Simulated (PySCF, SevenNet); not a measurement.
# How the lattice constant a of zinc-blende AlN (metastable phase) moves with the method

No measured value is used here.

```json
[
 {"level (code)": "SevenNet-l3i5", "value (Å)": "4.401"},
 {"level (code)": "PBE (PySCF)", "value (Å)": "4.407 ± 0.02"},
 {"level (code)": "PBE0 (PySCF)", "value (Å)": "4.352 ± 0.02"},
 {"level (code)": "Hartree–Fock (PySCF)", "value (Å)": "4.360 ± 0.02"},
 {"level (code)": "MP2 (PySCF)", "value (Å)": "4.388 ± 0.02"},
 {"level (code)": "CCSD (PySCF)", "value (Å)": "4.374 ± 0.02"},
 {"level (code)": "CCSD(T) (PySCF)", "value (Å)": "4.383 ± 0.02"}
]
```

A ± on a computed value is a rough bar: the spread of its extrapolation, a floor set from checks against published values, or a statistical error. The PBE0 value comes from pseudopotentials alone, whose error its bar leaves out; the other PySCF values carry an all-electron correction. Small differences between PBE0 and the other rows therefore mean little.

Machine-learned potentials (SevenNet-l3i5) are trained on DFT data: a solid inside that data is no test of them.
